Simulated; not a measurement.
Ideal-gas functions of CH₂ClFO, SMILES `OC(F)Cl` at 800 K and 1 bar, from a frequency run at PBE0-D4/def2-TZVP.

Molar mass 84.48 g/mol, point group C1 (symmetry number 1), electronic degeneracy 1, moments of inertia 50.437, 105.529, 145.005 u Å². Harmonic wavenumbers (cm⁻¹, unscaled): 314, 381, 458, 595, 741, 1051, 1181, 1272, 1343, 1422, 3161, 3812.

Use S(trans) = R[1.5 ln M + 2.5 ln T − 1.1517]; rotational temperatures θ = 24.2544 K / I; S(rot) = R[ln(√π/σ · √(T³/θAθBθC)) + 1.5]; for each mode x = 1.438777 ν̃/T, S = R[x/(eˣ − 1) − ln(1 − e⁻ˣ)] and H = RT x/(eˣ − 1); 1 cm⁻¹ = 0.0119627 kJ/mol; R = 8.31446 J/(mol·K).

Question: By hand: the entropy, in J/(mol·K).

Answer: Translation 184.7. Rotation: θ = 0.4809, 0.2298, 0.1673 K, giving 117.2. Vibration, mode by mode: 13.18, 11.62, 10.16, 8.14, 6.52, 4.16, 3.46, 3.04, 2.75, 2.46, 0.19, 0.07, in all 65.7. Electronic 0.0. Sum 367.6 J/(mol·K).

Question: By hand: H − E and G − E in kJ/mol, counted from the electronic energy.

Answer: Zero-point energy ½ × 15731 × 0.0119627 = 94.1; thermal vibration 29.8; translation, rotation and pV give 4 RT = 26.6. H − E = 150.5 kJ/mol, and G − E = 150.5 − 800 × 367.6/1000 = -143.6 kJ/mol.

Vibration gives 18 % of the entropy. The sum counts one conformer and one mirror image; others add a mixing term.

Wall-clock times of runs on this molecule (6 atoms): PBE0-D4/def2-TZVP relaxation, 13 s; PBE0-D4/def2-TZVP vibrational analysis, 47 s. They ran on 2 threads of Arm Neoverse V2. The hosts were shared, so the times are rough. The program was a development build.
